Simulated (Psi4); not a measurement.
# BHCl2 (SMILES [H]B(Cl)Cl) at TPSSh/def2-TZVP

Aim: the vertical singlet–triplet gap of BHCl2 at TPSSh/def2-TZVP, from 2 runs. 

Program for the calculation: Psi4 1.11.

1 further run of the same task is left out (set aside as unsound or not needed).

### 1 Starting point

BHCl2 has 4 atoms, charge 0, and is taken as a singlet. SMILES: `[H]B(Cl)Cl`. The shape is that of a GFN2-xTB optimisation.

Bond lengths: B1–Cl2 1.701 Å, B1–Cl3 1.702 Å, B1–H4 1.173 Å. Angles: Cl2–B1–Cl3 120.2°, Cl2–B1–H4 119.9°, Cl3–B1–H4 119.9°.

### 2 A single-point energy at TPSSh/def2-TZVP

bcl2h.py reads:

```python
import psi4

psi4.set_memory('1600 MB')
psi4.set_num_threads(1)
psi4.set_output_file('bcl2h.out', False)

m = psi4.geometry("""
B     -0.12712188    -0.21231073     0.00219208
Cl     3.08665975    -0.27544648     0.02377275
Cl    -1.68854588     2.59897813    -0.03305131
H     -1.27099200    -2.11122092     0.00708647
units bohr
symmetry c1
no_reorient
no_com
""")

options = {'basis': 'def2-TZVP', 'puream': True, 'e_convergence': 1e-09, 'd_convergence': 1e-08, 'scf_type': 'pk', 'dft_radial_points': 99, 'dft_spherical_points': 590}
psi4.set_options(options)

result, w = psi4.energy("tpssh", molecule=m, return_wfn=True)
psi4.oeprop(w, "LOWDIN_CHARGES", "WIBERG_LOWDIN_INDICES", "MULLIKEN_CHARGES")
print(f'tpssh energy: {result:.10f} Eh')
for k, v in sorted(psi4.core.scalar_variables().items()):
    print(f'{k:45s} {v:18.10f}')
```

The run is started by

```console
$ python bcl2h.py
```

bcl2h.out:

```text
[...]
  Running in c1 symmetry.
[...]
  Nuclear repulsion =  114.167853384474924
[...]
  Multiplicity = 1
[...]
  Nalpha       = 20
  Nbeta        = 20
[...]
    Number of basis functions: 111
[...]
   @RKS iter   1:  -945.88247123442522   -4.14081e-02   4.54824e-03 DIIS/ADIIS
[...]
   @RKS iter  11:  -945.99236185136920   -7.16227e-12   1.49655e-09 DIIS
[...]
    Orbital Energies [Eh]
    ---------------------
    Doubly Occupied:
       1A   -101.390844     2A   -101.390724     3A     -9.395206
       4A     -9.395071     5A     -7.140036     6A     -7.139905
       7A     -7.136497     8A     -7.136361     9A     -7.133797
      10A     -7.133663    11A     -6.782708    12A     -0.858831
      13A     -0.821086    14A     -0.513637    15A     -0.428079
      16A     -0.423374    17A     -0.378700    18A     -0.330978
      19A     -0.313408    20A     -0.313093
[...]
  @RKS Final Energy:  -945.99236185136920
   => Energetics <=
    Nuclear Repulsion Energy =            114.1678533844749239
    One-Electron Energy =               -1531.6929359631067200
    Two-Electron Energy =                 526.6373867592335500
    DFT Exchange-Correlation Energy =     -55.1046660319710142
    Empirical Dispersion Energy =           0.0000000000000000
    VV10 Nonlocal Energy =                  0.0000000000000000
    Total Energy =                       -945.9923618513691963
[...]
 Multipole Moments:
 ------------------------------------------------------------------------------------
     Multipole            Electronic (a.u.)      Nuclear  (a.u.)        Total (a.u.)
 ------------------------------------------------------------------------------------
 L = 1.  Multiply by 2.5417464519 to convert [e a0] to [Debye]
 Dipole X            :        -21.9316770           21.8613344           -0.0703426
 Dipole Y            :        -36.4473369           36.3272635           -0.1200734
 Dipole Z            :          0.1406165           -0.1396887            0.0009278
 Magnitude           :                                                    0.1391638
[...]
  Mulliken Charges: (a.u.)
   Center  Symbol    Alpha    Beta     Spin     Total
       1     B     2.42573  2.42573  0.00000  0.14855
       2    CL     8.54404  8.54404  0.00000 -0.08808
       3    CL     8.54436  8.54436  0.00000 -0.08872
       4     H     0.48587  0.48587  0.00000  0.02825
   Total alpha = 20.00000, Total beta = 20.00000, Total charge = -0.00000
  Lowdin Charges: (a.u.)
   Center  Symbol    Alpha    Beta     Spin     Total
       1     B     3.15559  3.15559  0.00000 -1.31118
       2    CL     8.18068  8.18068  0.00000  0.63863
[...]
```

The script printed:

```text
tpssh energy: -945.9923618514 Eh
CURRENT ENERGY                                   -945.9923618514
CURRENT REFERENCE ENERGY                         -945.9923618514
DD SOLVATION ENERGY                                 0.0000000000
DFT FUNCTIONAL TOTAL ENERGY                      -945.9923618514
DFT TOTAL ENERGY                                 -945.9923618514
DFT VV10 ENERGY                                     0.0000000000
DFT XC ENERGY                                     -55.1046660320
GRID ELECTRONS ALPHA                               19.9999998224
GRID ELECTRONS BETA                                19.9999998224
GRID ELECTRONS TOTAL                               39.9999996449
NUCLEAR REPULSION ENERGY                          114.1678533845
ONE-ELECTRON ENERGY                             -1531.6929359631
PCM POLARIZATION ENERGY                             0.0000000000
PE ENERGY                                           0.0000000000
SCF ITERATION ENERGY                             -945.9923618514
SCF ITERATIONS                                     11.0000000000
SCF TOTAL ENERGY                                 -945.9923618514
TWO-ELECTRON ENERGY                               526.6373867592
XC GRID RADIAL POINTS                              99.0000000000
XC GRID SPHERICAL POINTS                          590.0000000000
XC GRID TOTAL POINTS                           222012.0000000000
```

Run time: 21 s. Hardware: 1 thread of AMD EPYC 9R45 (Zen 5), shared host; peak memory 0.64 GiB.

### 3 The triplet: energy and gradient at UTPSSh/def2-TZVP

job.dat reads:

```
memory 1600 mb

molecule {
  0 3
  B     -0.067270    -0.112350     0.001160
  Cl     1.633390    -0.145760     0.012580
  Cl    -0.893540     1.375320    -0.017490
  H     -0.672580    -1.117210     0.003750
  units angstrom
  symmetry c1
  no_reorient
  no_com
}

set {
  basis                def2-TZVP
  reference            uks
  puream               true
  e_convergence        1e-09
  d_convergence        1e-08
  scf_type             pk
  dft_radial_points    99
  dft_spherical_points 590
  maxiter              200
}

e_tot, wfn = gradient("tpssh", return_wfn=True)
oeprop(wfn, "MULLIKEN_CHARGES", "QUADRUPOLE", "WIBERG_LOWDIN_INDICES", title="TPSSH")
```

The run is started by

```console
$ psi4 -n 1 job.dat job.out
```

job.out (excerpt; [...] marks lines left out):

```text
[...]
  Running in c1 symmetry.
[...]
  Nuclear repulsion =  114.167853199314834
[...]
  Multiplicity = 3
[...]
  Nalpha       = 21
  Nbeta        = 19
[...]
    Number of basis functions: 111
[...]
   @UKS iter   1:  -945.58333774153391    2.57725e-01   5.56317e-03 DIIS/ADIIS
[...]
   @UKS iter  16:  -945.79730535627664   -9.09495e-13   4.66523e-09 DIIS
[...]
   @S^2 Observed:                2.005788662E+00
[...]
  @UKS Final Energy:  -945.79730535627664
   => Energetics <=
    Nuclear Repulsion Energy =            114.1678531993148340
    One-Electron Energy =               -1531.1903303394949489
    Two-Electron Energy =                 526.2950871456165487
    DFT Exchange-Correlation Energy =     -55.0699153617130577
    Empirical Dispersion Energy =           0.0000000000000000
    VV10 Nonlocal Energy =                  0.0000000000000000
    Total Energy =                       -945.7973053562766381
[...]
  -Total Gradient:
     Atom            X                  Y                   Z
    ------   -----------------  -----------------  -----------------
       1       -0.010532992676    -0.018051111968    -0.000135819591
       2       -0.041322544255     0.020702645692    -0.000405067024
       3        0.037470450138    -0.026502448704     0.000530536927
       4        0.014387173947     0.023854139831     0.000010283494
[...]
 Multipole Moments:
 ------------------------------------------------------------------------------------
     Multipole            Electronic (a.u.)      Nuclear  (a.u.)        Total (a.u.)
 ------------------------------------------------------------------------------------
 L = 1.  Multiply by 2.5417464519 to convert [e a0] to [Debye]
 Dipole X            :        -21.8686205           21.8613345           -0.0072861
 Dipole Y            :        -36.3399757           36.3272636           -0.0127122
 Dipole Z            :          0.1384726           -0.1396886           -0.0012160
 Magnitude           :                                                    0.0147026
 L = 2.  Multiply by 1.3450342976 to convert [e a0^2] to [Debye ang]
 Quadrupole XX       :       -234.5124425          212.1333665          -22.3790760
 Quadrupole XY       :         86.9664381          -86.2396661            0.7267721
[...]
  Mulliken Charges: (a.u.)
   Center  Symbol    Alpha    Beta     Spin     Total
[...]
```

It took 55 s on 1 thread of AMD EPYC 9R45 (Zen 5), shared host; peak memory 0.64 GiB.

### 4 Outcome

At TPSSh/def2-TZVP:

| quantity | value |
| --- | --- |
| singlet: total energy | -945.99236 Eh |
| singlet: dipole moment | 0.35 D |
| singlet: HOMO energy | -8.52 eV |
| singlet: LUMO energy | -2.02 eV |
| singlet: HOMO–LUMO gap | 6.50 eV |
| triplet: total energy | -945.79731 Eh |
| triplet: dipole moment | 0.04 D |
| triplet: HOMO energy (highest over α and β) | -3.36 eV |
| triplet: ⟨S²⟩ | 2.006 |
| triplet: largest force on an atom | 2.377 eV/Å |
| vertical energy of the triplet above the singlet | 5.308 eV |

At this shape the triplet lies 5.31 eV (512 kJ/mol) above the singlet. Mulliken charges (triplet) run from -0.18 on B1 to +0.16 on H4.
